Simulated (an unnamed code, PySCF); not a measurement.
Species: C2HCl2F3 (charge 0, singlet). 
Coordinates optimised at B3LYP-D3(BJ)/def2-TZVP (unnamed code):
```
C
H 1 1.0852
C 1 1.5365 2 108.21
F 3 1.3330 1 112.62 2 -180.00
F 3 1.3417 4 108.47 1 -121.70
F 3 1.3417 4 108.47 5 -116.60
Cl 1 1.7740 2 107.92 3 -119.31
Cl 1 1.7740 2 107.92 3 119.31
```
Charge 0, spin multiplicity 1.


Wanted: enthalpy of formation at 298 K (from the atomisation energy, B3LYP-D3(BJ)/def2-TZVP harmonic zero-point and thermal terms from PySCF, and the atoms' enthalpies of formation in the G2/97 table; no spin-orbit terms, and no core term in the frozen-core levels), in kJ/mol. Cores are frozen in the correlated levels unless marked. UHF or UKS for open shells. Spin-orbit coupling is left out. Non-relativistic. The coupled-cluster limit lacks core correlation, which all-electron functionals hold. CBS(X,Y): correlation extrapolated as X^-3; Hartree-Fock from the larger set. The bracket is a focal-point correction in the basis named.

| level | program | enthalpy of formation at 298 K (kJ/mol) | minus last row |
|---|---|---|---|
| HF/aug-cc-pV(D+d)Z | unnamed code | 273.7 | 1034.7 |
| PBE-D4/def2-TZVPD | unnamed code + dftd4 | -916.3 | -155.3 |
| revPBE-D3(BJ)/def2-TZVPD | unnamed code + dftd3 | -770.7 | -9.7 |
| revPBE-D4/def2-TZVPD | unnamed code + dftd4 | -790.4 | -29.4 |
| r2SCAN-D3(BJ)/def2-TZVPD | unnamed code + dftd3 | -793.2 | -32.2 |
| B3LYP-D3(BJ)/def2-TZVPD | unnamed code + dftd3 | -718.5 | 42.5 |
| B3LYP/def2-TZVPD | unnamed code | -683.1 | 77.9 |
| PBE0-D4/def2-TZVPD | unnamed code + dftd4 | -795.1 | -34.1 |
| PBE0/def2-QZVPP | unnamed code | -778.4 | -17.4 |
| BHLYP-D3(BJ)/def2-TZVPD | unnamed code + dftd3 | -560.5 | 200.5 |
| BHLYP-D4/def2-TZVPD | unnamed code + dftd4 | -558.4 | 202.6 |
| r2SCANh-D4/def2-TZVPD | unnamed code + dftd4 | -751.6 | 9.4 |
| wB97M-V/def2-TZVPD | unnamed code | -776.4 | -15.4 |
| wB97X-V/def2-TZVPD | unnamed code | -772.8 | -11.8 |
| B2GP-PLYP/def2-TZVPD | unnamed code | -703.9 | 57.1 |
| RPA@PBE/cc-pV(T+d)Z | unnamed code | -420.8 | 340.2 |
| RI-MP2/CBS(aug-cc-pV(T+d)Z,aug-cc-pV(Q+d)Z) | unnamed code | -919.5 | -158.5 |
| SCS-MP2/6-31G* | unnamed code | -590.6 | 170.4 |
| SCS-MP2/cc-pV(D+d)Z | unnamed code | -528.4 | 232.6 |
| CCSD(T)/6-31G* | unnamed code | -555.8 | 205.2 |
| RI-MP2/CBS(cc-pV(T+d)Z,cc-pV(Q+d)Z)+[CCSD(T)-MP2]/cc-pV(T+d)Z | unnamed code | -761.0 | 0.0 |
